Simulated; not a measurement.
The input (input.yaml):

```yaml
crystal:
  periodic: [false, false, false]
  atoms:
    - { symbol: B, position_ang: [0.010039, 0.202879, -0.018019] }
    - { symbol: H, position_ang: [-0.022993, 0.047729, 1.420568] }
    - { symbol: "N", position_ang: [1.236871, 0.005909, -0.612993] }
    - { symbol: H, position_ang: [2.065398, -0.23058, -0.094305] }
    - { symbol: H, position_ang: [1.396015, 0.083001, -1.604191] }
    - { symbol: H, position_ang: [-0.966272, 0.48457, -0.657055] }
    - { symbol: C, position_ang: [0.041835, -0.122128, 2.797412] }
    - { symbol: H, position_ang: [-0.610693, -0.967234, 3.013609] }
    - { symbol: H, position_ang: [1.086282, -0.318842, 3.038548] }
    - { symbol: H, position_ang: [-0.321982, 0.814598, 3.217926] }
magnetization:
  spin_polarized: true
  initial_magnetization: 1
basis:
  gaussian: { orbitals: def2-SVP }
hamiltonian:
  xc: { name: BHLYP }
phonons: {}
```

Command:

```bash
$ dft run input.yaml --threads 2 --pin off --max-ram 3072MiB --backend cpu --events-out ev --progress --plain --runs-dir out
```

Hardware: 2 threads of Arm Neoverse V2, with other jobs on the host.

Roughly how long does this run take, and how much memory?

59 s, with a peak of 0.16 GiB, for 0 ionic steps.
